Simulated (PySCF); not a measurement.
PySCF input file for C2H3O, SMILES C[C]=O, multiplicity 2, B3LYP/def2-TZVPD. Geometry optimised at PBE0-D3(BJ)/def2-TZVP. The isomer is the one that the SMILES or the coordinates give; other isomers of the formula were not compared.

```python
import numpy as np
from pyscf import gto, scf, dft, lo
from pyscf.data import radii
from pyscf.prop.polarizability import uks as pol

mol = gto.M(
    atom='''
    C    -0.09738820   -1.16118638   -0.00000000
    C     0.42404265    0.24197643    0.00000000
    O    -0.17001038    1.25625462   -0.00000000
    H     0.29557144   -1.67716740   -0.87806808
    H     0.29557143   -1.67716739    0.87806808
    H    -1.19098653   -1.18044251    0.00000000
    ''',
    basis='def2-TZVPD',
    charge=0,
    spin=1,
    max_memory=1600,
    verbose=4,
)
mf = dft.UKS(mol, xc='b3lyp').density_fit(auxbasis='def2-universal-jkfit')
mf.grids.level = 3
mf.conv_tol = 1e-10
mf.max_cycle = 100
mf.kernel()
fine, coarse = mf.grids, dft.Grids(mol).set(level=1).build(with_non0tab=True)
for _ in range(3):  # follow internal instabilities
    mf.grids = coarse
    mo, _, stable, _ = mf.stability(return_status=True, nroots=4)
    mf.grids = fine
    if stable:
        break
    mf.kernel(mf.make_rdm1(mo, mf.mo_occ))
mf.analyze()

# [left out here: the lines that compute and print the populations, bond orders and multipoles]
```

Log of the run:

```
[...]
spin_pop of  0 C 4dx2-y2    0.00000
spin_pop of  0 C 5dxy      0.00051
spin_pop of  0 C 5dyz      0.00000
spin_pop of  0 C 5dz^2     0.00028
spin_pop of  0 C 5dxz     -0.00000
spin_pop of  0 C 5dx2-y2    0.00006
spin_pop of  0 C 4f-3      0.00005
spin_pop of  0 C 4f-2     -0.00000
spin_pop of  0 C 4f-1      0.00008
spin_pop of  0 C 4f+0      0.00000
spin_pop of  0 C 4f+1      0.00004
spin_pop of  0 C 4f+2      0.00000
spin_pop of  0 C 4f+3      0.00035
spin_pop of  1 C 1s       -0.00000
spin_pop of  1 C 2s        0.15447
spin_pop of  1 C 3s        0.00880
spin_pop of  1 C 4s        0.00009
spin_pop of  1 C 5s        0.00011
spin_pop of  1 C 6s        0.00019
spin_pop of  1 C 2px       0.42987
spin_pop of  1 C 2py      -0.00168
spin_pop of  1 C 2pz       0.01385
spin_pop of  1 C 3px       0.00205
spin_pop of  1 C 3py       0.00010
spin_pop of  1 C 3pz       0.00009
spin_pop of  1 C 4px       0.00017
spin_pop of  1 C 4py       0.00012
spin_pop of  1 C 4pz       0.00000
spin_pop of  1 C 3dxy      0.00040
spin_pop of  1 C 3dyz     -0.00003
spin_pop of  1 C 3dz^2     0.00015
spin_pop of  1 C 3dxz     -0.00050
spin_pop of  1 C 3dx2-y2    0.00202
spin_pop of  1 C 4dxy      0.00018
spin_pop of  1 C 4dyz      0.00004
spin_pop of  1 C 4dz^2    -0.00001
spin_pop of  1 C 4dxz      0.00000
spin_pop of  1 C 4dx2-y2    0.00090
spin_pop of  1 C 5dxy      0.00013
spin_pop of  1 C 5dyz      0.00002
spin_pop of  1 C 5dz^2     0.00000
spin_pop of  1 C 5dxz      0.00000
spin_pop of  1 C 5dx2-y2    0.00138
spin_pop of  1 C 4f-3     -0.00010
spin_pop of  1 C 4f-2     -0.00000
spin_pop of  1 C 4f-1      0.00004
spin_pop of  1 C 4f+0      0.00003
spin_pop of  1 C 4f+1      0.00005
spin_pop of  1 C 4f+2     -0.00003
spin_pop of  1 C 4f+3      0.00006
spin_pop of  2 O 1s       -0.00000
spin_pop of  2 O 2s        0.00453
spin_pop of  2 O 3s        0.00107
spin_pop of  2 O 4s        0.00089
spin_pop of  2 O 5s        0.00106
spin_pop of  2 O 6s        0.00041
spin_pop of  2 O 2px       0.22813
spin_pop of  2 O 2py       0.03587
spin_pop of  2 O 2pz      -0.01186
spin_pop of  2 O 3px       0.00129
spin_pop of  2 O 3py       0.00101
spin_pop of  2 O 3pz       0.00016
spin_pop of  2 O 4px       0.00113
spin_pop of  2 O 4py       0.00009
spin_pop of  2 O 4pz      -0.00001
spin_pop of  2 O 5px       0.00043
spin_pop of  2 O 5py       0.00006
spin_pop of  2 O 5pz      -0.00000
spin_pop of  2 O 3dxy      0.00019
spin_pop of  2 O 3dyz     -0.00010
spin_pop of  2 O 3dz^2     0.00006
spin_pop of  2 O 3dxz      0.00000
spin_pop of  2 O 3dx2-y2   -0.00033
spin_pop of  2 O 4dxy      0.00003
spin_pop of  2 O 4dyz     -0.00000
spin_pop of  2 O 4dz^2     0.00006
spin_pop of  2 O 4dxz      0.00000
spin_pop of  2 O 4dx2-y2    0.00023
spin_pop of  2 O 5dxy      0.00028
spin_pop of  2 O 5dyz     -0.00001
spin_pop of  2 O 5dz^2     0.00001
spin_pop of  2 O 5dxz     -0.00001
spin_pop of  2 O 5dx2-y2    0.00083
spin_pop of  2 O 4f-3      0.00000
spin_pop of  2 O 4f-2     -0.00001
spin_pop of  2 O 4f-1      0.00001
spin_pop of  2 O 4f+0      0.00001
spin_pop of  2 O 4f+1      0.00002
spin_pop of  2 O 4f+2     -0.00001
spin_pop of  2 O 4f+3     -0.00002
spin_pop of  3 H 1s       -0.00447
spin_pop of  3 H 2s        0.00104
spin_pop of  3 H 3s        0.00004
spin_pop of  3 H 2px       0.00004
spin_pop of  3 H 2py       0.00009
spin_pop of  3 H 2pz      -0.00001
spin_pop of  3 H 3px       0.00012
spin_pop of  3 H 3py       0.00032
spin_pop of  3 H 3pz       0.00001
spin_pop of  4 H 1s       -0.00447
spin_pop of  4 H 2s        0.00104
spin_pop of  4 H 3s        0.00004
spin_pop of  4 H 2px       0.00004
spin_pop of  4 H 2py       0.00009
spin_pop of  4 H 2pz      -0.00001
spin_pop of  4 H 3px       0.00012
spin_pop of  4 H 3py       0.00032
spin_pop of  4 H 3pz       0.00001
spin_pop of  5 H 1s        0.03794
spin_pop of  5 H 2s        0.00141
spin_pop of  5 H 3s        0.00015
spin_pop of  5 H 2px      -0.00002
spin_pop of  5 H 2py      -0.00003
spin_pop of  5 H 2pz       0.00001
spin_pop of  5 H 3px       0.00006
spin_pop of  5 H 3py       0.00037
spin_pop of  5 H 3pz       0.00002
 ** Mulliken Spin Density (per atom)  **
spin density of  0 C =      0.08723
spin density of  1 C =      0.61297
spin density of  2 O =      0.26552
spin density of  3 H =     -0.00281
spin density of  4 H =     -0.00281
spin density of  5 H =      0.03991
 ** Mulliken pop alpha/beta on meta-lowdin orthogonal AOs **
 ** Mulliken pop       alpha | beta **
pop of  0 C 1s        0.99994 | 0.99994
pop of  0 C 2s        0.52923 | 0.50819
pop of  0 C 3s        0.00282 | 0.00141
pop of  0 C 4s        0.00345 | 0.00069
pop of  0 C 5s        0.00106 | 0.00017
pop of  0 C 6s        0.00019 | 0.00008
pop of  0 C 2px       0.56135 | 0.55767
pop of  0 C 2py       0.54376 | 0.49400
pop of  0 C 2pz       0.57158 | 0.56726
pop of  0 C 3px       0.00138 | 0.00105
pop of  0 C 3py       0.00203 | 0.00139
pop of  0 C 3pz       0.00102 | 0.00094
pop of  0 C 4px       0.00017 | 0.00012
pop of  0 C 4py       0.00097 | 0.00056
pop of  0 C 4pz       0.00005 | 0.00005
pop of  0 C 3dxy      0.00048 | 0.00072
pop of  0 C 3dyz      0.00019 | 0.00023
pop of  0 C 3dz^2     0.00062 | 0.00051
pop of  0 C 3dxz      0.00048 | 0.00045
pop of  0 C 3dx2-y2    0.00099 | 0.00069
pop of  0 C 4dxy      0.00023 | 0.00012
pop of  0 C 4dyz      0.00014 | 0.00015
pop of  0 C 4dz^2     0.00028 | 0.00017
pop of  0 C 4dxz      0.00008 | 0.00008
pop of  0 C 4dx2-y2    0.00030 | 0.00030
pop of  0 C 5dxy      0.00058 | 0.00007
pop of  0 C 5dyz      0.00001 | 0.00001
pop of  0 C 5dz^2     0.00040 | 0.00012
pop of  0 C 5dxz      0.00006 | 0.00007
pop of  0 C 5dx2-y2    0.00041 | 0.00035
pop of  0 C 4f-3      0.00010 | 0.00005
pop of  0 C 4f-2      0.00003 | 0.00003
pop of  0 C 4f-1      0.00052 | 0.00044
pop of  0 C 4f+0      0.00000 | 0.00000
pop of  0 C 4f+1      0.00034 | 0.00030
pop of  0 C 4f+2      0.00001 | 0.00001
pop of  0 C 4f+3      0.00076 | 0.00042
pop of  1 C 1s        0.99994 | 0.99995
pop of  1 C 2s        0.64345 | 0.48898
pop of  1 C 3s        0.01311 | 0.00431
pop of  1 C 4s        0.00047 | 0.00037
pop of  1 C 5s        0.00028 | 0.00017
pop of  1 C 6s        0.00027 | 0.00008
pop of  1 C 2px       0.74349 | 0.31362
pop of  1 C 2py       0.44086 | 0.44254
pop of  1 C 2pz       0.32252 | 0.30867
pop of  1 C 3px       0.00368 | 0.00162
pop of  1 C 3py       0.00618 | 0.00607
pop of  1 C 3pz       0.00141 | 0.00132
pop of  1 C 4px       0.00052 | 0.00035
pop of  1 C 4py       0.00096 | 0.00084
pop of  1 C 4pz       0.00004 | 0.00003
pop of  1 C 3dxy      0.00222 | 0.00182
pop of  1 C 3dyz      0.00078 | 0.00080
pop of  1 C 3dz^2     0.00089 | 0.00074
pop of  1 C 3dxz      0.00069 | 0.00118
pop of  1 C 3dx2-y2    0.00387 | 0.00185
pop of  1 C 4dxy      0.00041 | 0.00023
pop of  1 C 4dyz      0.00031 | 0.00027
pop of  1 C 4dz^2     0.00005 | 0.00006
pop of  1 C 4dxz      0.00003 | 0.00003
pop of  1 C 4dx2-y2    0.00115 | 0.00025
pop of  1 C 5dxy      0.00022 | 0.00009
pop of  1 C 5dyz      0.00010 | 0.00008
pop of  1 C 5dz^2     0.00004 | 0.00004
pop of  1 C 5dxz      0.00003 | 0.00002
pop of  1 C 5dx2-y2    0.00149 | 0.00011
pop of  1 C 4f-3      0.00025 | 0.00036
pop of  1 C 4f-2      0.00003 | 0.00004
pop of  1 C 4f-1      0.00027 | 0.00023
pop of  1 C 4f+0      0.00011 | 0.00008
pop of  1 C 4f+1      0.00013 | 0.00008
pop of  1 C 4f+2      0.00004 | 0.00008
pop of  1 C 4f+3      0.00059 | 0.00053
pop of  2 O 1s        0.99997 | 0.99997
pop of  2 O 2s        0.83442 | 0.82990
pop of  2 O 3s        0.00550 | 0.00443
pop of  2 O 4s        0.00117 | 0.00028
pop of  2 O 5s        0.00117 | 0.00011
pop of  2 O 6s        0.00050 | 0.00009
pop of  2 O 2px       0.90923 | 0.68110
pop of  2 O 2py       0.80702 | 0.77115
pop of  2 O 2pz       0.69759 | 0.70945
pop of  2 O 3px       0.00219 | 0.00090
pop of  2 O 3py       0.00172 | 0.00071
pop of  2 O 3pz       0.00071 | 0.00055
pop of  2 O 4px       0.00121 | 0.00007
pop of  2 O 4py       0.00026 | 0.00017
pop of  2 O 4pz       0.00004 | 0.00005
pop of  2 O 5px       0.00050 | 0.00007
pop of  2 O 5py       0.00020 | 0.00014
pop of  2 O 5pz       0.00002 | 0.00003
pop of  2 O 3dxy      0.00361 | 0.00342
pop of  2 O 3dyz      0.00128 | 0.00138
pop of  2 O 3dz^2     0.00156 | 0.00149
pop of  2 O 3dxz      0.00033 | 0.00033
pop of  2 O 3dx2-y2    0.00214 | 0.00247
pop of  2 O 4dxy      0.00041 | 0.00038
pop of  2 O 4dyz      0.00002 | 0.00002
pop of  2 O 4dz^2     0.00033 | 0.00026
pop of  2 O 4dxz      0.00001 | 0.00000
pop of  2 O 4dx2-y2    0.00050 | 0.00027
pop of  2 O 5dxy      0.00033 | 0.00005
pop of  2 O 5dyz      0.00010 | 0.00011
pop of  2 O 5dz^2     0.00006 | 0.00005
pop of  2 O 5dxz      0.00006 | 0.00007
pop of  2 O 5dx2-y2    0.00096 | 0.00013
pop of  2 O 4f-3      0.00011 | 0.00010
pop of  2 O 4f-2      0.00004 | 0.00006
pop of  2 O 4f-1      0.00014 | 0.00012
pop of  2 O 4f+0      0.00004 | 0.00003
pop of  2 O 4f+1      0.00006 | 0.00004
pop of  2 O 4f+2      0.00002 | 0.00003
pop of  2 O 4f+3      0.00033 | 0.00035
pop of  3 H 1s        0.41843 | 0.42290
pop of  3 H 2s        0.00308 | 0.00204
pop of  3 H 3s        0.00137 | 0.00133
pop of  3 H 2px       0.00013 | 0.00009
pop of  3 H 2py       0.00031 | 0.00022
pop of  3 H 2pz       0.00030 | 0.00030
pop of  3 H 3px       0.00039 | 0.00027
pop of  3 H 3py       0.00056 | 0.00025
pop of  3 H 3pz       0.00015 | 0.00014
pop of  4 H 1s        0.41843 | 0.42290
pop of  4 H 2s        0.00308 | 0.00204
pop of  4 H 3s        0.00137 | 0.00133
pop of  4 H 2px       0.00013 | 0.00009
pop of  4 H 2py       0.00031 | 0.00022
pop of  4 H 2pz       0.00030 | 0.00030
pop of  4 H 3px       0.00039 | 0.00027
pop of  4 H 3py       0.00056 | 0.00025
pop of  4 H 3pz       0.00015 | 0.00014
pop of  5 H 1s        0.45078 | 0.41283
pop of  5 H 2s        0.00359 | 0.00218
pop of  5 H 3s        0.00152 | 0.00137
pop of  5 H 2px       0.00046 | 0.00048
pop of  5 H 2py       0.00017 | 0.00020
pop of  5 H 2pz       0.00006 | 0.00006
pop of  5 H 3px       0.00011 | 0.00005
pop of  5 H 3py       0.00086 | 0.00049
pop of  5 H 3pz       0.00029 | 0.00028
In total            12.00000 | 11.00000
 [note: PySCF takes these on meta-Lowdin orbitals]
 ** Mulliken atomic charges   ( Nelec_alpha | Nelec_beta ) **
charge of  0C =     -0.36481  (     3.22602      3.13879 )
charge of  1C =      0.23129  (     3.19084      2.57787 )
charge of  2O =     -0.28619  (     4.27585      4.01034 )
charge of  3H =      0.14774  (     0.42472      0.42753 )
charge of  4H =      0.14774  (     0.42472      0.42753 )
charge of  5H =      0.12423  (     0.45784      0.41793 )
Dipole moment(X, Y, Z, Debye): -0.18586, -2.58026,  0.00000
Mulliken charges [-0.6084  0.1703 -0.2917  0.2491  0.2491  0.2316] spin [ 0.1068  0.6428  0.2263 -0.0147 -0.0147  0.0535]
lowdin charges [-0.0856 -0.2169  0.0776  0.0743  0.0743  0.0764] spin [0.1392 0.5464 0.2919 0.0011 0.0011 0.0202]
meta_lowdin charges [-0.3648  0.2313 -0.2862  0.1477  0.1477  0.1242] spin [ 0.0872  0.613   0.2655 -0.0028 -0.0028  0.0399]
bond order C1-C2: Mayer 0.855, Wiberg (Lowdin) 1.442
bond order C1-O3: Mayer 0.033, Wiberg (Lowdin) 0.450
bond order C2-O3: Mayer 2.034, Wiberg (Lowdin) 3.191
bond order C1-H4: Mayer 0.945, Wiberg (Lowdin) 0.872
bond order C2-H4: Mayer 0.010, Wiberg (Lowdin) 0.196
bond order C1-H5: Mayer 0.945, Wiberg (Lowdin) 0.872
bond order C2-H5: Mayer 0.010, Wiberg (Lowdin) 0.196
bond order H4-H5: Mayer 0.025, Wiberg (Lowdin) 0.114
bond order C1-H6: Mayer 0.911, Wiberg (Lowdin) 0.871
bond order C2-H6: Mayer 0.069, Wiberg (Lowdin) 0.181
bond order H4-H6: Mayer 0.025, Wiberg (Lowdin) 0.109
bond order H5-H6: Mayer 0.025, Wiberg (Lowdin) 0.109
dipole / D [-0.1859 -2.5803  0.    ] traceless quadrupole (Buckingham) / D A [[-0.9425  0.2186 -0.    ]
 [ 0.2186 -0.9988 -0.    ]
 [-0.     -0.      1.9413]]
ESP charges [ 0.0201  0.0127 -0.2112  0.0539  0.0539  0.0705]
Isotropic polarizability 30.4391893692
Polarizability anisotropy 10.4198561556
```

The calculation finished and met its thresholds.
